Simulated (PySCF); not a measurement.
# N-cyanomethanimine: 4 charge schemes on one density

Compound: N-cyanomethanimine, C₂H₂N₂.
Structure used (PBE0-D3(BJ)/def2-SVP), in Å, numbered top down from 1:
```xyz
6
C2H2N2 angstrom
C     -0.9442   -0.0253    0.1217
N      0.1265   -0.6277    0.4541
C      1.3274   -0.1201    0.1756
N      2.4201    0.2296   -0.0166
H     -0.9637    0.9408   -0.4091
H     -1.9029   -0.4933    0.3780
```

Density: PBE0/pcSseg-1 (PySCF); schemes: Mulliken, IAO, Hirshfeld and ESP-fitted. Geometry: PBE0-D3(BJ)/def2-SVP; no solvent, vibrations or thermal averaging.

Give the atomic charges in each scheme.

In e:

```
atom               environment  Mulliken     IAO  Hirshfeld  ESP-fitted
  C1              imine carbon    +0.047  -0.049     +0.070      +0.223
  N2            imine nitrogen    -0.383  -0.223     -0.104      -0.493
  C3              cyano carbon    +0.321  +0.217     +0.112      +0.631
  N4            cyano nitrogen    -0.284  -0.266     -0.228      -0.523
  H5  hydrogen on a C=N carbon    +0.141  +0.146     +0.071      +0.061
  H6  hydrogen on a C=N carbon    +0.158  +0.175     +0.077      +0.102
```

Mean size of the charges over all atoms: ESP-fitted 0.339 e, Mulliken 0.222 e, IAO 0.179 e, Hirshfeld 0.110 e. Each set sums to the total charge, 0, to within 0.001 e. The IAO scheme counts the electrons in orthogonalised intrinsic atomic orbitals, a minimal basis polarised so that it spans the occupied orbitals exactly.

Lowest charge. The schemes don't all agree: Mulliken N2 (-0.383); IAO N4 (-0.266); Hirshfeld N4 (-0.228); ESP-fitted N4 (-0.523).

Highest charge. All schemes agree: Mulliken C3 (+0.321); IAO C3 (+0.217); Hirshfeld C3 (+0.112); ESP-fitted C3 (+0.631).

How many electrons does the IAO scheme count on C1?

Z − q = 6 − (-0.049) = 6.049.

Sum the charges by element.

```
element  atoms  Mulliken     IAO  Hirshfeld  ESP-fitted
      C      2    +0.368  +0.168     +0.183      +0.853
      N      2    -0.667  -0.489     -0.332      -1.016
      H      2    +0.299  +0.321     +0.149      +0.163
```

How closely do the schemes follow one another over all atoms?

Correlation coefficient and root-mean-square difference: Mulliken with IAO 0.96, 0.088 e; Mulliken with ESP-fitted 0.95, 0.185 e; IAO with Hirshfeld 0.90, 0.097 e; Hirshfeld with ESP-fitted 0.90, 0.298 e; Mulliken with Hirshfeld 0.89, 0.151 e; IAO with ESP-fitted 0.86, 0.257 e.

These values come from a run that also computed NMR shieldings. On Arm Neoverse V1, one thread (shared host), this took 4.3 s wall (grids of density and orbitals included) and 0.35 GiB of memory at its peak.
